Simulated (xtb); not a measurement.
# GFN2-xTB run of C3H6O2S (SMILES C=CC[SH](=O)=O)

What is the vertical singlet–triplet gap of C3H6O2S at GFN2-xTB? 

The calculation is run with xtb 6.7.1.

11 further runs of the same task are left out: 11 set aside as unsound or not needed.

### Step 1. Starting point

C3H6O2S has 12 atoms, charge 0, and is taken as a singlet. As SMILES, `C=CC[SH](=O)=O`. The shape is that of a GFN2-xTB optimisation. This is one conformer, not always the lowest.

Bond lengths: C1–C2 1.323 Å, C2–C3 1.477 Å, C3–S4 1.824 Å, S4–O5 1.432 Å, S4–O6 1.429 Å, C1–H7 1.078 Å, C1–H8 1.076 Å, C2–H9 1.080 Å, C3–H10 1.085 Å, C3–H11 1.086 Å, S4–H12 1.411 Å. Some angles: C1–C2–C3 122.7°, C2–C3–S4 103.7°, C3–S4–O5 111.3°, C3–S4–O6 110.6°, O5–S4–O6 119.2°, C1–C2–H9 120.7°, C3–C2–H9 116.3°, C2–C1–H7 121.9°, C2–C1–H8 121.8°, C2–C3–H10 114.1°.

### Step 2. Energy and gradient at GFN2-xTB

Input file start.xyz:

```xyz
12

C     -0.02096000    -1.19156000     1.36558000
C      0.45319000    -0.01361000     0.99382000
C      0.85654000     0.28150000    -0.39561000
S     -0.71014000     0.73595000    -1.21213000
O     -0.58725000     0.68224000    -2.63756000
O     -1.27548000     1.89976000    -0.60441000
H     -0.04353000    -2.03341000     0.69325000
H     -0.37349000    -1.37114000     2.36582000
H      0.46599000     0.81795000     1.68266000
H      1.53304000     1.12448000    -0.49195000
H      1.22204000    -0.58258000    -0.94218000
H     -1.51994000    -0.34958000    -0.81729000
```

Run with:

```
$ xtb start.xyz --grad --gfn2 --uhf 0 --json | tee out.txt
```

The program printed:

```text
* xtb version 6.7.1
[...]
          :  # basis functions                  36          :
[...]
          :  # electrons                        36          :
[...]
          :  Hamiltonian                  GFN2-xTB          :
[...]
          :  net charge                          0          :
          :  unpaired electrons                  0          :
[...]
   *** convergence criteria satisfied after 12 iterations ***
[...]
         ::                     SUMMARY                     ::
         :::::::::::::::::::::::::::::::::::::::::::::::::::::
         :: total energy             -20.782815411678 Eh    ::
         :: gradient norm              0.000694162669 Eh/a0 ::
         :: HOMO-LUMO gap              4.868014033273 eV    ::
         ::.................................................::
         :: SCC energy               -21.002957047215 Eh    ::
         :: -> isotropic ES            0.056033035069 Eh    ::
         :: -> anisotropic ES         -0.001066015538 Eh    ::
         :: -> anisotropic XC          0.005255424792 Eh    ::
         :: -> dispersion             -0.008419452401 Eh    ::
         :: repulsion energy           0.220141635537 Eh    ::
         :: add. restraining           0.000000000000 Eh    ::
         :: total charge               0.000000000000 e     ::
         :::::::::::::::::::::::::::::::::::::::::::::::::::::
[...]
        18        2.0000           -0.4268389             -11.6149 (HOMO)
        19                         -0.2479426              -6.7469 (LUMO)
[...]
     #   Z          covCN         q      C6AA      α(0)
     1   6 C        2.840    -0.095    30.371     9.032
     2   6 C        3.018    -0.038    28.915     8.821
     3   6 C        3.804    -0.130    22.996     6.827
     4  16 S        3.736     0.961   107.789    17.474
     5   8 O        0.860    -0.514    24.103     6.582
     6   8 O        0.860    -0.517    24.167     6.591
     7   1 H        0.926     0.050     2.323     2.383
     8   1 H        0.926     0.062     2.176     2.307
     9   1 H        0.926     0.066     2.133     2.284
    10   1 H        0.925     0.089     1.890     2.150
    11   1 H        0.925     0.082     1.955     2.186
    12   1 H        0.914    -0.015     3.335     2.856
[...]
     #   Z sym  total        # sym  WBO       # sym  WBO       # sym  WBO
 ---------------------------------------------------------------------------
     1   6 C    3.990 --     2 C    1.946     8 H    0.975     7 H    0.974
     2   6 C    3.985 --     1 C    1.946     3 C    1.050     9 H    0.964
     3   6 C    3.981 --     2 C    1.050    11 H    0.964    10 H    0.963
                             4 S    0.733
     4  16 S    4.908 --     6 O    1.686     5 O    1.682    12 H    0.741
                             3 C    0.733
     5   8 O    1.987 --     4 S    1.682     6 O    0.119
     6   8 O    1.983 --     4 S    1.686     5 O    0.119
     7   1 H    0.998 --     1 C    0.974
     8   1 H    0.996 --     1 C    0.975
     9   1 H    0.996 --     2 C    0.964
    10   1 H    0.992 --     3 C    0.963
    11   1 H    0.993 --     3 C    0.964
[...]
molecular dipole:
                 x           y           z       tot (Debye)
 q only:        0.790      -1.181       1.081
   full:        0.842      -1.265       1.115       4.790
molecular quadrupole (traceless):
[...]
          | TOTAL ENERGY              -20.782815411678 Eh   |
          | GRADIENT NORM               0.000694162669 Eh/α |
          | HOMO-LUMO GAP               4.868014033273 eV   |
           -------------------------------------------------
[...]
```

Standard error:

```text
normal termination of xtb
```

It took 0.051 s on 1 thread of Intel Xeon Platinum 8259CL at 2.50GHz (Skylake/Cascade Lake), shared host.

### Step 3. The triplet, same level

Input file start.xyz:

```xyz
12

C     -0.02096    -1.19156     1.36558
C      0.45319    -0.01361     0.99382
C      0.85654     0.28150    -0.39561
S     -0.71014     0.73595    -1.21213
O     -0.58725     0.68224    -2.63756
O     -1.27548     1.89976    -0.60441
H     -0.04353    -2.03341     0.69325
H     -0.37349    -1.37114     2.36582
H      0.46599     0.81795     1.68266
H      1.53304     1.12448    -0.49195
H      1.22204    -0.58258    -0.94218
H     -1.51994    -0.34958    -0.81729
```

Run with:

```
$ xtb start.xyz --gfn 2 --uhf 2 --grad > out.txt 2> xtb.err
```

The program printed (excerpt; [...] marks lines left out):

```text
* xtb version 6.7.1
[...]
          :  # basis functions                  36          :
[...]
          :  # electrons                        36          :
[...]
          :  Hamiltonian                  GFN2-xTB          :
[...]
          :  net charge                          0          :
          :  unpaired electrons                  2          :
[...]
   *** convergence criteria satisfied after 13 iterations ***
[...]
         ::                     SUMMARY                     ::
         :::::::::::::::::::::::::::::::::::::::::::::::::::::
         :: total energy             -20.598244700052 Eh    ::
         :: gradient norm              0.275974583169 Eh/a0 ::
         :: HOMO-LUMO gap              2.564038546965 eV    ::
         ::.................................................::
         :: SCC energy               -20.818386335589 Eh    ::
         :: -> isotropic ES            0.052578152150 Eh    ::
         :: -> anisotropic ES          0.000118453219 Eh    ::
         :: -> anisotropic XC          0.004848959638 Eh    ::
         :: -> dispersion             -0.008430768626 Eh    ::
         :: repulsion energy           0.220141635537 Eh    ::
         :: add. restraining           0.000000000000 Eh    ::
         :: total charge               0.000000000005 e     ::
         :::::::::::::::::::::::::::::::::::::::::::::::::::::
[...]
        19        1.0000           -0.2363564              -6.4316 (HOMO)
        20                         -0.1421297              -3.8675 (LUMO)
[...]
molecular dipole:
                 x           y           z       tot (Debye)
 q only:        0.699      -0.969       0.701
   full:        0.709      -1.056       0.708       3.701
molecular quadrupole (traceless):
[...]
          | TOTAL ENERGY              -20.598244700052 Eh   |
          | GRADIENT NORM               0.275974583169 Eh/α |
          | HOMO-LUMO GAP               2.564038546965 eV   |
           -------------------------------------------------
[...]
```

Standard error:

```text
normal termination of xtb
```

Wall time 0.05 s (1 thread of Intel Xeon Platinum 8259CL at 2.50GHz (Skylake/Cascade Lake), shared host).

### Step 4. Outcome

Level: GFN2-xTB.

```
                                        quantity          value
                           singlet: total energy   -20.78282 Eh
                          singlet: dipole moment         4.79 D
                            singlet: HOMO energy      -11.61 eV
                            singlet: LUMO energy       -6.75 eV
                          singlet: HOMO–LUMO gap        4.87 eV
                      singlet: dispersion energy  -22.11 kJ/mol
               singlet: largest force on an atom     0.016 eV/Å
         singlet: mean polarisability (D4 model)     69.5 bohr³
                           triplet: total energy   -20.59824 Eh
                          triplet: dipole moment         3.70 D
            triplet: HOMO energy (partly filled)       -6.43 eV
                            triplet: LUMO energy       -3.87 eV
                      triplet: dispersion energy  -22.13 kJ/mol
               triplet: largest force on an atom    10.124 eV/Å
         triplet: mean polarisability (D4 model)     69.6 bohr³
vertical energy of the triplet above the singlet       5.022 eV
```

**Reading.** The method runs without spin polarisation, so open shells lack the exchange term that lowers high spin: such gaps come out too high and can have the wrong sign. At this shape the triplet lies 5.02 eV (116 kcal/mol) above the singlet. Mulliken charges (singlet) run from -0.52 on O6 to +0.96 on S4.
